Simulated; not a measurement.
A run for the program: U-CCSD(T)/cc-pVTZ on CN, 2S+1 = 2, a point of a bond scan (R = 1.162 Å).

Input:
```yaml
crystal:
  periodic: [false, false, false]
  atoms:
    - {symbol: C, position_ang: [-0.00000000, -0.00000000, -0.62580404]}
    - {symbol: N, position_ang: [0.00000000, 0.00000000, 0.53640346]}
basis:
  gaussian:
    orbitals: cc-pVTZ
magnetization: {spin_polarized: true, initial_magnetization: 1}
correlation: {method: ccsd_t, electrons: outside_noble_gas}
scf: {omitted_lower_state_checks: [cluster_reference]}
```

The log:

```
WARN dft: RAYON_NUM_THREADS=1 ignored (pool sized by the plan → 1); use --threads N
Functional definition: HF
these checks for a lower state are left out or cut short: cluster_reference
integrals: 0.04 GiB planned
361 factors; integrals over basis functions are off by at most 1.3e-3 eV
mean field: 0.08 GiB planned
mean field evaluation 1: about -2507.8034 eV, gradient 1.7e1 eV
mean field evaluation 2: about -2507.8064 eV, gradient 1.7e1 eV
mean field evaluation 4: about -2509.1511 eV, gradient 2.7e0 eV
mean field evaluation 8: about -2509.5427 eV, gradient 1.3e0 eV
mean field evaluation 16: about -2509.8461 eV, gradient 2.5e-1 eV
mean field evaluation 32: about -2509.3661 eV, gradient 8.0e-1 eV
mean field -2509.84774487 eV, -92.2352033879 hartree, gradient 2.5e-6 eV, S^2 1.119206; 5 other end points of the search recorded, 0 dependent functions left out
2 core orbitals not correlated
reference -2509.84774487 eV, -92.2352033879 hartree; 5, 4 occupied and 53, 54 virtual orbitals, 361 factors
second order -7.52344265 eV of doubles, -0.00000000 eV of singles
coupled cluster: 0.14 GiB planned
cycle   1  -7.53722809 eV  change   -1.4e-2 eV  update   1.1e-1
cycle   2  -8.00767574 eV  change   -4.7e-1 eV  update   5.8e-2
cycle   3  -8.36306698 eV  change   -3.6e-1 eV  update   4.9e-2
cycle   4  -8.44582262 eV  change   -8.3e-2 eV  update   2.2e-2
cycle   5  -8.46039798 eV  change   -1.5e-2 eV  update   1.3e-2
cycle   6  -8.47984350 eV  change   -1.9e-2 eV  update   8.3e-3
cycle   7  -8.48562081 eV  change   -5.8e-3 eV  update   4.3e-3
cycle   8  -8.48818688 eV  change   -2.6e-3 eV  update   1.9e-3
cycle   9  -8.49032365 eV  change   -2.1e-3 eV  update   8.5e-4
cycle  10  -8.48987987 eV  change    4.4e-4 eV  update   4.0e-4
cycle  11  -8.48991578 eV  change   -3.6e-5 eV  update   1.5e-4
cycle  12  -8.48977164 eV  change    1.4e-4 eV  update   5.2e-5
cycle  13  -8.48975612 eV  change    1.6e-5 eV  update   1.4e-5
cycle  14  -8.48971348 eV  change    4.3e-5 eV  update   6.1e-6
cycle  15  -8.48970070 eV  change    1.3e-5 eV  update   2.6e-6
cycle  16  -8.48969494 eV  change    5.8e-6 eV  update   9.4e-7
coupled cluster: 0.14 GiB planned
perturbative correction -0.49579224 eV, -0.0182200289 hartree
Total energy: -2518.83323205 eV, -92.5654139514 hartree
Checks for a lower state left out: cluster_reference
```

The run converged. Its determinant has ⟨S²⟩ = 1.12, a mixture of spin states.

Cost: around 1.3 core-seconds (rough).
